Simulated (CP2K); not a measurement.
# UPBE/DZVP-MOLOPT-SR-GTH (core potential) run of CF (SMILES [C]F)

What is the vertical ionisation energy of CF at UPBE/DZVP-MOLOPT-SR-GTH (core potential)? 

Program for the calculation: CP2K 2026.2.

2 further runs of the same task are left out: 2 that didn't finish.

### Step 1. The system as given

CF has 2 atoms, charge 0, and is taken as a doublet. SMILES: `[C]F`. The coordinates come from a PBE0-D4/def2-TZVP relaxation.

Bond lengths: C1–F2 1.268 Å.

### Step 2. A single-point energy at UPBE/DZVP-MOLOPT-SR-GTH (core potential)

qs.inp

```
&GLOBAL
   PROJECT_NAME qs
   RUN_TYPE ENERGY
   PRINT_LEVEL MEDIUM
&END GLOBAL

&FORCE_EVAL
   METHOD QUICKSTEP
   &DFT
      BASIS_SET_FILE_NAME BASIS_MOLOPT
      POTENTIAL_FILE_NAME GTH_POTENTIALS
      MULTIPLICITY 2
      SPIN_POLARIZED T
      &QS
         METHOD GPW
         EPS_DEFAULT 1.0E-10
      &END QS
      &MGRID
         CUTOFF 400
         REL_CUTOFF 50
         NGRIDS 4
      &END MGRID
      &POISSON
         PERIODIC NONE
         POISSON_SOLVER MULTIPOLE
      &END POISSON
      &SCF
         SCF_GUESS ATOMIC
         EPS_SCF 1.0E-06
         MAX_SCF 50
         &OT
            MINIMIZER CG
            PRECONDITIONER FULL_ALL
         &END OT
         &OUTER_SCF
            EPS_SCF 1.0E-06
            MAX_SCF 5
         &END OUTER_SCF
      &END SCF
      &XC
         &XC_FUNCTIONAL PBE
         &END XC_FUNCTIONAL
      &END XC
      &PRINT
         &MOMENTS
            PERIODIC F
            REFERENCE COM
            MAX_MOMENT 1
         &END MOMENTS
         &MO_CUBES
            NLUMO 1
            NHOMO -1
            WRITE_CUBE F
         &END MO_CUBES
         &HIRSHFELD OFF
         &END HIRSHFELD
      &END PRINT
   &END DFT
   &SUBSYS
      &CELL
         ABC 7 7 8.3
         PERIODIC NONE
      &END CELL
      &COORD
         UNIT bohr
         C      0.0000000     0.0000000     0.0058204
         F      0.0000000     0.0000000     2.4024466
      &END COORD
      &TOPOLOGY
         &CENTER_COORDINATES
         &END CENTER_COORDINATES
      &END TOPOLOGY
      &KIND C
         BASIS_SET DZVP-MOLOPT-SR-GTH-q4
         POTENTIAL GTH-PBE-q4
      &END KIND
      &KIND F
         BASIS_SET DZVP-MOLOPT-SR-GTH-q7
         POTENTIAL GTH-PBE-q7
      &END KIND
   &END SUBSYS
&END FORCE_EVAL
```

On the command line:

```bash
$ OMP_NUM_THREADS=1 cp2k.psmp -i qs.inp -o qs.out
```

Standard output:

```text
CP2K| version string:                                       CP2K version 2026.2
[...]
 GLOBAL| Method name                                                        CP2K
[...]
 GLOBAL| Run type                                                         ENERGY
[...]
 DFT| Spin unrestricted (spin-polarized) Kohn-Sham calculation               UKS
 DFT| Multiplicity                                                             2
[...]
 DFT| Charge                                                                   0
[...]
 FUNCTIONAL| PBE:
 QS| Method:                                                                 GPW
[...]
 QS| Density cutoff [a.u.]:                                                200.0
[...]
 QS| Relative density cutoff [a.u.]:                                        25.0
[...]
                             - Atoms:                                          2
[...]
                             - Spherical basis functions:                     26
[...]
 Number of electrons:                                                          6
[...]
     1 OT CG       0.15E+00    0.9     0.16131995       -28.9176457531 -2.89E+01
[...]
    24 OT CG       0.19E+00    0.9     0.00000099       -29.7361573248 -4.35E-11
  *** SCF run converged in    24 steps ***
[...]
  Overlap energy of the core charge distribution:               0.00000002648347
  Self energy of the core charge distribution:                -77.64744064912806
  Core Hamiltonian energy:                                     22.04517798173077
  Hartree energy:                                              32.13322911236094
  Exchange-correlation energy:                                 -6.26712379620807
  Total energy:                                               -29.73615732476095
[...]
                     Mulliken Population Analysis
 #  Atom  Element  Kind  Atomic population (alpha,beta) Net charge  Spin moment
       1     C        1         2.373650     1.403368     0.222983     0.970282
       2     F        2         3.626350     3.596632    -0.222983     0.029718
 # Total charge and spin        6.000000     5.000000    -0.000000     1.000000
[...]
  Dipole moment [Debye]
    X= -0.9182090E-06 Y= -0.4967012E-05 Z=  0.7425384E+00  Total=      0.7425384
[...]
 HOMO - LUMO gap [eV] :    5.231065
 ENERGY| Total FORCE_EVAL ( QS ) energy [hartree]            -29.736157324760953
[...]
```

Wall time 36 s (1 thread of Arm Neoverse V1, shared host); peak memory 0.51 GiB.

### Step 3. The singlet cation at the same level

molecule.xyz

```xyz
2

C      0.000000     0.000000     0.003080
F      0.000000     0.000000     1.271320
```

calc.inp

```
&FORCE_EVAL
 METHOD QS
 &DFT
  BASIS_SET_FILE_NAME BASIS_MOLOPT
  POTENTIAL_FILE_NAME GTH_POTENTIALS
  CHARGE 1
  &QS
   METHOD GPW
   EPS_DEFAULT 1.0E-10
  &END QS
  &MGRID
   CUTOFF 400
   REL_CUTOFF 50
   NGRIDS 4
  &END MGRID
  &POISSON
   PERIODIC NONE
   POISSON_SOLVER MULTIPOLE
  &END POISSON
  &SCF
   SCF_GUESS ATOMIC
   EPS_SCF 1.0E-06
   MAX_SCF 150
   ADDED_MOS 10
   &DIAGONALIZATION
    ALGORITHM STANDARD
   &END DIAGONALIZATION
   &MIXING
    METHOD BROYDEN_MIXING
    ALPHA 0.3
    NBUFFER 4
   &END MIXING
  &END SCF
  &XC
   &XC_FUNCTIONAL PBE
   &END XC_FUNCTIONAL
  &END XC
  &PRINT
   &MOMENTS
    PERIODIC F
    REFERENCE COM
    MAX_MOMENT 1
   &END MOMENTS
   &MO ON
    ENERGIES T
    OCCUPATION_NUMBERS T
    NDIGITS 6
    &EACH
     QS_SCF 0
    &END EACH
    ADD_LAST NUMERIC
   &END MO
   &HIRSHFELD OFF
   &END HIRSHFELD
  &END PRINT
 &END DFT
 &SUBSYS
  &CELL
   ABC 7 7 8.3
   PERIODIC NONE
  &END CELL
  &TOPOLOGY
   COORD_FILE_NAME molecule.xyz
   COORD_FILE_FORMAT XYZ
   &CENTER_COORDINATES
   &END CENTER_COORDINATES
  &END TOPOLOGY
  &KIND C
   BASIS_SET DZVP-MOLOPT-SR-GTH-q4
   POTENTIAL GTH-PBE-q4
  &END KIND
  &KIND F
   BASIS_SET DZVP-MOLOPT-SR-GTH-q7
   POTENTIAL GTH-PBE-q7
  &END KIND
 &END SUBSYS
&END FORCE_EVAL

&GLOBAL
 PROJECT_NAME calc
 RUN_TYPE ENERGY
 PRINT_LEVEL MEDIUM
&END GLOBAL
```

On the command line:

```bash
$ OMP_NUM_THREADS=1 cp2k.psmp -i calc.inp -o calc.out
```

Standard output:

```text
CP2K| version string:                                       CP2K version 2026.2
[...]
 GLOBAL| Method name                                                        CP2K
[...]
 GLOBAL| Run type                                                         ENERGY
[...]
 DFT| Spin restricted Kohn-Sham (RKS) calculation                            RKS
 DFT| Multiplicity                                                             1
[...]
 DFT| Charge                                                                   1
[...]
 FUNCTIONAL| PBE:
 QS| Method:                                                                 GPW
[...]
 QS| Density cutoff [a.u.]:                                                200.0
[...]
 QS| Relative density cutoff [a.u.]:                                        25.0
[...]
                             - Atoms:                                          2
[...]
                             - Spherical basis functions:                     26
[...]
 Number of electrons:                                                         10
[...]
     1 NoMix/Diag. 0.30E+00    0.5     0.53095821       -28.8483449294 -2.88E+01
[...]
    17 Broy./Diag. 0.30E+00    0.6     0.00000073       -29.3950808019  3.12E-05
  *** SCF run converged in    17 steps ***
[...]
  Overlap energy of the core charge distribution:               0.00000002648344
  Self energy of the core charge distribution:                -77.64744064912806
  Core Hamiltonian energy:                                     21.10350222468127
  Hartree energy:                                              32.96096448221569
  Exchange-correlation energy:                                 -5.81210688612639
  Total energy:                                               -29.39508080187406
[...]
                     Mulliken Population Analysis
 #  Atom  Element  Kind  Atomic population                           Net charge
       1     C        1          3.196539                              0.803461
       2     F        2          6.803461                              0.196539
 # Total charge                             10.000000                  1.000000
[...]
  Dipole moment [Debye]
    X=  0.1900072E-10 Y=  0.1899746E-10 Z= -0.1581470E+01  Total=      1.5814696
 ENERGY| Total FORCE_EVAL ( QS ) energy [hartree]            -29.395080801874062
[...]
```

It took 11 s on 1 thread of Arm Neoverse V1, shared host; peak memory 0.57 GiB.

### Step 4. Summary of results

Level: UPBE/DZVP-MOLOPT-SR-GTH (core potential).

```
                                          quantity         value
                          doublet CF: total energy  -29.73616 Eh
                         doublet CF: dipole moment        0.74 D
    doublet CF: HOMO energy (highest over α and β)      -3.86 eV
     doublet CF: LUMO energy (lowest over α and β)      -3.25 eV
                                  doublet CF: ⟨S²⟩         0.754
                      singlet cation: total energy  -29.39508 Eh
                       singlet cation: HOMO energy     -20.20 eV
                       singlet cation: LUMO energy     -14.51 eV
                     singlet cation: HOMO–LUMO gap       5.70 eV
vertical ionisation energy (to the singlet cation)      9.281 eV
```

What this shows: The vertical ionisation energy comes to 9.28 eV (895 kJ/mol). 
